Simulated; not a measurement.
Cost and result for the atomization energy of C₄H₈S (`C=CSCC`) (13 atoms, 12 bonds).

Cartesian coordinates in Å:
```
C -0.942 1.107 1.291
C -0.070 1.729 0.503
S 1.197 1.076 -0.489
C 1.014 -0.704 -0.277
C -0.126 -1.309 -1.075
H -1.660 1.684 1.860
H -0.977 0.031 1.405
H -0.087 2.813 0.427
H 0.923 -0.912 0.792
H 1.974 -1.114 -0.597
H 0.028 -1.156 -2.144
H -0.191 -2.385 -0.890
H -1.083 -0.859 -0.807
```

Charge 0, multiplicity 1. All single points use the PBE0-D4/def2-TZVP geometry. It is one conformer, not always the lowest. Program: an electronic-structure code. All runs use 2 threads of an AMD EPYC 7R13 on a shared host and a share of an NVIDIA H100 80 GB. Times are those of one run each, without the atoms' runs, and a repeat can differ threefold. Electronic energies, without spin–orbit coupling; frozen cores. CCSD(T)/CBS adds CCSD(T) − MP2 in def2-TZVPP to the MP2 limit, and its time is that of the two runs behind it. T1 = 0.011. B3LYP takes the VWN-RPA correlation (the form of Gaussian; ORCA's B3LYP/G).

CCSD(T)/CBS is a level of theory with its own doubt, some kJ/mol a heavy atom from the limit and from the frozen cores, so smaller differences don't rank the functionals.

| level | functions | wall time | atomization (kJ/mol) | difference from CCSD(T)/CBS | per bond |
| --- | --- | --- | --- | --- | --- |
| PBE0-D4/def2-TZVPP | 278 | 6.5 s | 5120.8 | 47.8 | 4.0 |
| B2PLYP/def2-TZVPP | 278 | 8 s | 5026.0 | -47.0 | -3.9 |
| B3LYP-D4/def2-TZVPP (with forces) | 278 | 8.6 s | 5083.4 | 10.4 | 0.9 |
| r2SCAN-D4/def2-TZVPP (with forces) | 278 | 9.1 s | 5098.2 | 25.2 | 2.1 |
| PBE-D4/def2-TZVPP (with forces) | 278 | 12 s | 5197.7 | 124.7 | 10.4 |
| ωB97X-V/def2-TZVPP | 278 | 12 s | 5081.6 | 8.6 | 0.7 |
| MP2/def2-QZVPP | 538 | 14 s | 5085.8 | 12.8 | 1.1 |
| ωB97M-V/def2-TZVPP (with forces) | 278 | 15 s | 5094.2 | 21.2 | 1.8 |
| CCSD(T)/def2-TZVPP | 278 | 18 s | 4954.3 | -118.7 | -9.9 |
| CCSD(T)/CBS(def2) | – | 31 s | 5073.0 | 0.0 | 0.0 |

In def2-TZVPP, CCSD(T) changes the Hartree–Fock value by +1190.5 kJ/mol (the triples alone add +74.8 kJ/mol) and MP2 changes it by +1252.4 kJ/mol; breaking electron pairs costs correlation energy, which Hartree–Fock lacks. The D4 term adds +44.5 kJ/mol with B3LYP and +23.4 kJ/mol with PBE0; it sums over pairs of atoms, weighted by their polarisabilities, and B3LYP, whose exchange is more repulsive, gets the larger term. From PBE to PBE0 (25 % exact exchange), in def2-TZVPP and without D4, the atomization energy moves by −72.5 kJ/mol: exact exchange takes away binding that semilocal exchange gives to molecules.
